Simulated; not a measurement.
# USVWN5/STO-3G run of CHO2 (SMILES [O]C=O)

What is the vertical doublet–quartet gap of CHO2 at USVWN5/STO-3G? 

Program for the calculation: unnamed code.

## Step 1: The molecule

CHO2 has 4 atoms, charge 0, and is taken as a doublet. As SMILES, `[O]C=O`. The shape is that of a PBE0-D4/def2-TZVP optimisation.

Bond lengths: O1–C2 1.215 Å, C2–O3 1.215 Å, C2–H4 1.171 Å. Angles: O1–C2–O3 145.7°, O1–C2–H4 107.1°, O3–C2–H4 107.1°.

## Step 2: The energy at USVWN5/STO-3G

run.yaml

```yaml
crystal:
  periodic: [false, false, false]
  atoms:
    - {symbol: O, position_ang: [-1.139100, 0.040200, 0.481900]}
    - {symbol: C, position_ang: [-0.004500, -0.097700, 0.071000]}
    - {symbol: O, position_ang: [1.014500, -0.755200, 0.138000]}
    - {symbol: H, position_ang: [0.184800, 0.752600, -0.711300]}
basis:
  gaussian:
    orbitals: STO-3G
magnetization:
  spin_polarized: true
  initial_magnetization: 1
total_charge: 0
accuracy: high
hamiltonian:
  xc: {name: SVWN5}
```

On the command line:

```sh
dft run run.yaml --threads 1 --pin off --max-ram 2610MiB --events-out events.jsonl --progress --plain --runs-dir runs
```

Output:

```text
Warning: RAYON_NUM_THREADS=1 ignored (pool sized by the plan → 1); use --threads N
Functional definition: SVWN5
  name "SVWN5"
  exchange = slater_x
  correlation = vwn5_c
276 factors; integrals over basis functions are off by at most 2.1e-8 eV
mean field evaluation 1: about -5033.8620 eV, gradient 1.7e1 eV
mean field evaluation 2: about -5031.3113 eV, gradient 2.8e1 eV
mean field evaluation 4: about -5035.4227 eV, gradient 3.2e0 eV
mean field evaluation 8: about -5035.4267 eV, gradient 3.8e-3 eV
mean field evaluation 16: about -5035.4267 eV, gradient 2.9e-7 eV
mean field -5035.42670539 eV, -185.0485182884 hartree, gradient 6.9e-9 eV, S^2 0.751844; 1 other end points of the search recorded, 0 dependent functions left out
reference -5035.42670651 eV, -185.0485183293 hartree; 12, 11 occupied and 4, 5 virtual orbitals, 276 factors
Total energy: -5035.42670651 eV, -185.0485183293 hartree
```

It took 0.87 s on 1 thread of Intel Xeon Platinum 8259CL at 2.50GHz (Skylake/Cascade Lake), shared host; peak memory 0.12 GiB.

## Step 3: The quartet, same level

molecule.yaml

```yaml
crystal:
  periodic: [false, false, false]
  atoms:
    - symbol: O
      position_ang: [-1.139100, 0.040200, 0.481900]
    - symbol: C
      position_ang: [-0.004500, -0.097700, 0.071000]
    - symbol: O
      position_ang: [1.014500, -0.755200, 0.138000]
    - symbol: H
      position_ang: [0.184800, 0.752600, -0.711300]
basis:
  gaussian: {orbitals: STO-3G}
magnetization: {spin_polarized: true, initial_magnetization: 3}
hamiltonian: {xc: {name: SVWN5}}
accuracy: high
```

On the command line:

```sh
dft run molecule.yaml --threads 1 --pin off --max-ram 2610MiB --events-out events.jsonl --progress --plain --runs-dir runs
```

Output:

```text
Warning: RAYON_NUM_THREADS=1 ignored (pool sized by the plan → 1); use --threads N
Functional definition: SVWN5
  name "SVWN5"
  exchange = slater_x
  correlation = vwn5_c
276 factors; integrals over basis functions are off by at most 2.1e-8 eV
mean field evaluation 1: about -5029.0645 eV, gradient 4.5e0 eV
mean field evaluation 2: about -5029.3777 eV, gradient 2.9e0 eV
mean field evaluation 4: about -5029.4331 eV, gradient 5.0e-1 eV
mean field evaluation 8: about -5029.4044 eV, gradient 1.3e-2 eV
mean field evaluation 16: about -5029.4044 eV, gradient 1.0e-6 eV
mean field -5029.40443494 eV, -184.8272039313 hartree, gradient 6.1e-8 eV, S^2 3.750896; 3 other end points of the search recorded, 0 dependent functions left out
reference -5029.40443606 eV, -184.8272039724 hartree; 13, 10 occupied and 3, 6 virtual orbitals, 276 factors
Total energy: -5029.40443606 eV, -184.8272039724 hartree
```

It took 0.95 s on 1 thread of Intel Xeon Platinum 8259CL at 2.50GHz (Skylake/Cascade Lake), shared host; peak memory 0.11 GiB.

## Step 4: Summary of results

Level: USVWN5/STO-3G.

```
                                        quantity          value
                           doublet: total energy  -185.04852 Eh
                                   doublet: ⟨S²⟩          0.752
                           quartet: total energy  -184.82720 Eh
                                   quartet: ⟨S²⟩          3.751
vertical energy of the quartet above the doublet       6.022 eV
```

In words: At this shape the quartet lies 6.02 eV (581 kJ/mol) above the doublet.
